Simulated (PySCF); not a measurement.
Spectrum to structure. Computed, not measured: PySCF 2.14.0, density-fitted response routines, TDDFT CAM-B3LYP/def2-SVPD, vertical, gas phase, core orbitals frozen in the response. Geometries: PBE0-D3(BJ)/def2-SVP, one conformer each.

```
state  λ (nm)       f
   S1   232.4  0.0002
   S2   212.8  0.0063
   S3   210.7   0.356
   S4   204.1   0.011
   S5   186.0  0.0002
   S6   180.5   0.016
```

Question: Which structure fits? All have the formula C4H8S.
A. `CC1(C)CS1`
B. `C/C=C/SC`
C. `CCC(C)=S`

Answer: B. Its S1, at 5.34 eV, is the highest among the candidates; the nearest of the others has S1 at 4.78 eV. S1 is HOMO→LUMO (77%), HOMO→LUMO+8 (9%). Löwdin shares by element: HOMO sulfur 45%, carbon 43% or more; LUMO sulfur 43%, hydrogen 17% or more, carbon 15% or more (atoms not listed hold the other 25%). At the same level the other candidates give, for their lowest levels:
- `CC1(C)CS1`: 259 nm (f 0.000); 201 nm (f 0.028); 193 nm (f 0.022); 175 nm (f 0.063); 172 nm (f 0.000); T1 4.38 eV; HOMO -7.80, LUMO 0.98 eV
- `CCC(C)=S`: 487 nm (f 0.000); 215 nm (f 0.289); 204 nm (f 0.074); 196 nm (f 0.001); 188 nm (f 0.009); T1 2.09 eV; HOMO -7.63, LUMO -0.84 eV

Conformer computed: `[CH3:1]/[CH:2]=[CH:3]/[S:4][CH3:5]`: C2–C3–S4–C5 0°.
Triplets come from the Tamm–Dancoff approximation.

Time and hardware: 3 timed runs behind this (TDDFT CAM-B3LYP/def2-SVPD; inputs of 13 atoms) took 17 to 61 s of wall time each, on one thread (processor not recorded).
